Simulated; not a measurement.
Job for the program: R-CCSD(T)/aug-cc-pVDZ on C2H6O (SMILES COC) with ghost functions, monomers drawn apart or pushed together.

Input:
```yaml
crystal:
  periodic: [false, false, false]
  atoms:
    - {symbol: C, position_ang: [0.20635533, -1.55061051, 4.87100979]}
    - {symbol: O, position_ang: [0.01236924, -0.29962195, 4.23801792]}
    - {symbol: C, position_ang: [0.06489469, 0.79292214, 5.13626587]}
    - {symbol: H, position_ang: [-0.57037494, -1.73564128, 5.62173391]}
    - {symbol: H, position_ang: [1.18783961, -1.59839679, 5.35653238]}
    - {symbol: H, position_ang: [0.14979059, -2.31801743, 4.10092813]}
    - {symbol: H, position_ang: [-0.71772501, 0.71219375, 5.89923851]}
    - {symbol: H, position_ang: [-0.09344773, 1.70019784, 4.55582524]}
    - {symbol: H, position_ang: [1.04042600, 0.84798920, 5.63289086]}
basis:
  gaussian:
    orbitals: aug-cc-pVDZ
    ghost_atoms:
      - {symbol: C, position_ang: [-0.29343518, 0.18842757, -0.30607764]}
      - {symbol: N, position_ang: [-0.36187379, 0.30994277, -1.44479654]}
      - {symbol: H, position_ang: [-0.22674346, 0.07381931, 0.76549733]}
magnetization: {spin_polarized: false}
correlation: {method: ccsd_t, electrons: outside_noble_gas}
scf: {lower_state_search: off}
```

Output:

```
WARN dft: RAYON_NUM_THREADS=1 ignored (pool sized by the plan → 1); use --threads N
Functional definition: HF
these checks for a lower state are left out or cut short: stability, starts, cluster_reference, orbital_swaps, neighbouring_geometries, increment
integrals: 0.61 GiB planned
1536 factors; integrals over basis functions are off by at most 1.2e-3 eV
mean field: 0.43 GiB planned
mean field evaluation 1: about -4190.7584 eV, gradient 2.9e1 eV
mean field evaluation 2: about -4190.7589 eV, gradient 2.9e1 eV
mean field evaluation 4: about -4192.8741 eV, gradient 3.9e0 eV
mean field evaluation 8: about -4192.9120 eV, gradient 9.2e-5 eV
mean field -4192.91203139 eV, -154.0866750957 hartree, gradient 8.7e-7 eV, S^2 0.000000; 0 other end points of the search recorded, 0 dependent functions left out
3 core orbitals not correlated
reference -4192.91203139 eV, -154.0866750957 hartree; 10, 10 occupied and 165, 165 virtual orbitals, 1536 factors
second order -13.72509937 eV of doubles, -0.00000000 eV of singles
coupled cluster: 1.93 GiB planned
cycle   1  -14.29231871 eV  change   -5.7e-1 eV  update   8.3e-2
cycle   2  -14.65770258 eV  change   -3.7e-1 eV  update   2.4e-2
cycle   3  -14.74754173 eV  change   -9.0e-2 eV  update   1.2e-2
cycle   4  -14.74599616 eV  change    1.5e-3 eV  update   2.5e-3
cycle   5  -14.74568397 eV  change    3.1e-4 eV  update   1.1e-3
cycle   6  -14.74610010 eV  change   -4.2e-4 eV  update   3.2e-4
cycle   7  -14.74603598 eV  change    6.4e-5 eV  update   1.2e-4
cycle   8  -14.74599632 eV  change    4.0e-5 eV  update   3.8e-5
cycle   9  -14.74599747 eV  change   -1.2e-6 eV  update   1.4e-5
perturbative correction -0.43979456 eV, -0.0161621518 hartree
Total energy: -4208.09782342 eV, -154.6447426594 hartree
Checks for a lower state left out: stability, starts, cluster_reference, orbital_swaps, neighbouring_geometries, increment
```

Self-consistency was reached.

Cost: very roughly 80 core-seconds.
